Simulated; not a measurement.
Trial structure: CH2 (intended: SMILES [CH2]), every atom displaced at random, sigma 0.20 A.

```xyz
3

C      0.0768     0.3086     0.1300
H     -0.8756    -0.3692    -0.0143
H      0.7988     0.0606    -0.1157
```
Charge 0, spin multiplicity 3.

Q: Where does a relaxation with frozen-core CCSD(T)/def2-TZVP, unrestricted take it?

A: After 6 energy evaluations the energy has fallen by 268.2 kJ/mol and the intended bonds are there. The end point (C2v): minimum.

Final geometry:
Distances (Å): C1–H2 1.080, C1–H3 1.080; angles (°): H2–C1–H3 133.7.

At the end point <S²> of the reference = 2.02. The multiplicity was held at 3, that of methylene's known ground state; other spin states were not compared. Bonds are judged by distance (1.2 times the sum of covalent radii, 1.32 for bridging hydrogen, 1.5 where pieces are held stiffly; atoms across a flat four-ring of two O, N, S or halogen bridges, and doubly bridged s-block atoms, are not joined).
